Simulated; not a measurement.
One start relaxed at several levels (unnamed code in def2-TZVP; PBE unrestricted, r2SCAN unrestricted, B3LYP (VWN5) unrestricted, PBE0 unrestricted): AlCl3, multiplicity 1.

```xyz
4

Al     0.0020    -0.0039    -0.0318
Cl    -1.7190    -1.0852    -0.1522
Cl     0.1161     1.9118    -0.7293
Cl     1.6008    -0.8227     0.9133
```
Charge 0, spin multiplicity 1.

Bonds are judged by distance (1.2 times the sum of covalent radii, 1.32 for bridging hydrogen, 1.5 where pieces are held stiffly; atoms across a flat four-ring of two O, N, S or halogen bridges, and doubly bridged s-block atoms, are not joined).

```csv
level,first stationary point,lowering from it (kcal/mol),final structure,point group,Al–Cl bonds (Å),lowest mode (cm⁻¹),"rough cost (core-s, shared machine)"
PBE,minimum,0.0,"same bonds, trigonal planar",D3h,2.085,139,80
r2SCAN,minimum,0.0,"same bonds, trigonal planar",D3h,2.071,145,200
B3LYP (VWN5),minimum,0.0,"same bonds, trigonal planar",D3h,2.080,145,200
PBE0,minimum,0.0,"same bonds, trigonal planar",D3h,?,?,100
```

Problem. Estimate the withheld PBE0 entries.

Solution. 
- PBE0, Al–Cl bonds (Å): 2.070
- PBE0, lowest mode (cm⁻¹): 144

No other multiplicity that converged ends lower. At the end point <S²> = 0.00.
